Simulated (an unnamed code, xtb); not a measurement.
Relaxing a trial structure of C2FO2+

The starting geometry of this gas-phase singlet has its atoms placed at random.

```yaml
atoms:
  - { symbol: C, position_ang: [0.0777, -1.5852, 0.6329] }
  - { symbol: C, position_ang: [1.5340, -0.3460, -0.8416] }
  - { symbol: F, position_ang: [0.5709, 0.4430, -0.6412] }
  - { symbol: O, position_ang: [-0.3935, 1.0283, -1.6111] }
  - { symbol: O, position_ang: [1.3446, -0.6898, 1.0534] }
```

**Question.** One run relaxed it with r2SCAN-D4/def2-SVP. What is a likely outcome?

**Answer.** It falls apart into CFO + CO (formulas without charges). Distances that change by over a tenth: C1–O5 (1.61 → 1.14 Å), F3–O4 (1.49 → 2.32 Å). Contacts that close: C2–O4 (2.49 → 1.12 Å).

The energy falls by 16.34 eV over 27 steps:

| step | E − E(last) (eV) |
| --- | --- |
| 1 | 16.341 |
| 4 | 11.687 |
| 7 | 10.800 |
| 10 | 10.400 |
| 13 | 10.319 |
| 15 | 9.952 |
| 18 | 4.353 |
| 21 | 0.350 |
| 24 | 0.052 |
| 27 | 0.000 |

Final geometry (Å):

```xyz
5

C     0.4087   -1.9621    1.3407
C     0.6920    0.5971   -1.0875
F     1.7359    0.9254   -0.5905
O    -0.2591    0.4076   -1.6543
O     0.5562   -1.1178    0.5839
```

From the same start GFN2-xTB ends elsewhere, differing in C2–O4 (2.41 against 1.12 Å here), C2–O5 (1.29 against 2.40 Å here), F3–O4 (1.33 against 2.32 Å here).

From so rough a start the end depends on the optimiser's path, so another program may land elsewhere. The end wasn't checked by frequencies. Run with the unnamed code, 43 s on 1 thread of Intel(R) Xeon(R) 6975P-C (Granite Rapids) (shared host).
